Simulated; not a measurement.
The input, for the program:

```yaml
crystal:
  periodic: [false, false, false]
  atoms:
    - {symbol: W, position_ang: [0.000000, 0.000000, 0.000000]}
    - {symbol: S, position_ang: [0.000000, 0.000000, 2.048814]}
basis:
  gaussian: {orbitals: def2-SVPD, point_charges: [{charge: 1.00, position_ang: [2.529, 0.411, 0.647]}]}
magnetization: {spin_polarized: false}
hamiltonian: {xc: {name: PBE0}}
correlation: {method: bccd, electrons: outside_noble_gas}
accuracy: high
output: {forces: true}
```

```sh
$ dft run in.yaml --threads 1 --pin off --events-out ev --progress --plain --max-ram 2393MiB
```

Log:

```
1060 factors; integrals over basis functions are off by at most 3.8e-9 eV
mean field evaluation 1: about -12649.7960 eV, gradient 3.2e1 eV
mean field evaluation 2: about -12649.7831 eV, gradient 3.2e1 eV
mean field evaluation 4: about -12650.6081 eV, gradient 2.5e1 eV
mean field evaluation 8: about -12652.4847 eV, gradient 3.4e-1 eV
mean field evaluation 16: about -12652.4857 eV, gradient 2.8e-3 eV
mean field evaluation 32: about -12652.5935 eV, gradient 4.9e-4 eV
mean field -12652.59345030 eV, -464.9742330627 hartree, gradient 5.6e-8 eV, S^2 0.000000; 4 other end points of the search recorded, 0 dependent functions left out; unrestricted orbitals would lower it
mean field evaluation 64: about -12620.6205 eV, gradient 1.7e0 eV
unrestricted determinant -12620.76180557 eV, -463.8044416952 hartree, S^2 1.0467
9 core orbitals not correlated: weight in the atoms' cores, before any rotation towards them, 0.995 or more for the frozen orbitals, at most 0.003 for the correlated occupied ones
reference -12619.42143823 eV, -463.7551841040 hartree; 6, 6 occupied and 47, 47 virtual orbitals, 1060 factors
second order -9.05490304 eV of doubles, -0.33740060 eV of singles
cycle   1  -7.29010988 eV  change     2.0e0 eV  update   2.7e-1
cycle   2  -8.32878760 eV  change    -1.0e0 eV  update   2.2e-1
cycle   3  -8.49776704 eV  change   -1.7e-1 eV  update   4.3e-2
...
cycle  38  -8.53509894 eV  change    3.6e-9 eV  update   6.8e-8
cycle  39  -8.53509892 eV  change    2.1e-8 eV  update   4.0e-8
cycle  40  -8.53509893 eV  change   -1.2e-8 eV  update   2.3e-8
cycle  41  -8.53509893 eV  change    5.6e-9 eV  update   1.4e-8
cycle  42  -8.53509893 eV  change   -4.2e-9 eV  update   7.8e-9
cycle  43  -8.53509893 eV  change   6.5e-11 eV  update   4.6e-9
cycle  44  -8.53509893 eV  change  -4.5e-10 eV  update   2.8e-9
cycle  45  -8.53509893 eV  change   -1.1e-9 eV  update   1.7e-9
cycle  46  -8.53509893 eV  change  -1.0e-10 eV  update  9.4e-10
the calculation of the forces begins
mean field evaluation 96: about -12652.5978 eV, gradient 1.3e-1 eV
Total energy: -12627.95653717 eV, -464.0688432045 hartree
Atom 0 at     0.000000     0.000000     0.000000 Å, force     2.188521     0.355667     0.077513 eV/Å
Atom 1 at     0.000000     0.000000     2.048814 Å, force     0.062103     0.010093     0.447959 eV/Å
Dipole moment:    -1.449588    -0.235579    -0.529254 e Å
```

Forces (eV/Å):
```
W   2.189 0.356 0.078
S   0.062 0.010 0.448
```

Ran on 1 thread of Arm Neoverse V1, shared host: 33 s wall, 0.3 GiB peak host memory.
